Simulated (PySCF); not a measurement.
Isomers of [C4H12N]+ (charge +1), one GFN2-xTB conformer each. Single-point energies are computed at PBE0/pcSseg-1 (PySCF, gas phase, no added dispersion term), electronic only.

Task: Rank them by PBE0/pcSseg-1 energy, lowest first (kcal/mol).
A. `[CH3:1][CH2:2][NH2+:3][CH2:4][CH3:5]` (charge +1) with C1–C2–N3–C4 180°, C2–N3–C4–C5 180°
B. tetramethylammonium, `C[N+](C)(C)C`
C. `[CH3:1][NH2+:2][CH:3]([CH3:4])[CH3:5]` (charge +1) with C1–N2–C3–C4 -70°
D. `[CH3:1][CH2:2][CH2:3][NH2+:4][CH3:5]` (charge +1) with C1–C2–C3–N4 180°, C2–C3–N4–C5 180°

Result: A (0.0), C (0.6), D (3.4), B (9.3).

As drawn, the lowest has an N–H bond, which the highest lacks. Neighbours under 5.0 kcal/mol apart (CC[NH2+]CC and C[NH2+]C(C)C; C[NH2+]C(C)C and CCC[NH2+]C) can change places with a better method, another conformer or zero-point energy. GFN2-xTB itself gives, in the same order: 8.4, 8.1, 12.2, 0.0. GFN2-xTB puts C[N+](C)(C)C lowest instead; measured from each level's own lowest isomer, the values differ by up to 9.3 kcal/mol (C[N+](C)(C)C: 0.0 against 9.3).

Task: Which frontier levels and rotational constants go with these structures?

Result: 
| SMILES | HOMO (eV, PBE0/pcSseg-1) | LUMO (eV) | A, B, C (MHz) |
| --- | --- | --- | --- |
| CC[NH2+]CC | -14.87 | -4.26 | 16684, 2054, 1937 |
| C[NH2+]C(C)C | -14.69 | -4.25 | 7295, 3486, 2651 |
| CCC[NH2+]C | -13.89 | -4.41 | 17282, 2004, 1899 |
| C[N+](C)(C)C | -16.03 | -3.70 | 4789, 4785, 4784 |

Run times: 4 timed runs behind this (PBE0/pcSseg-1 NMR shielding; inputs of 17 atoms) needed 11 to 15 s of wall time each, on one thread of Arm Neoverse V2 (where recorded). Some hosts were shared, so the times are rough.
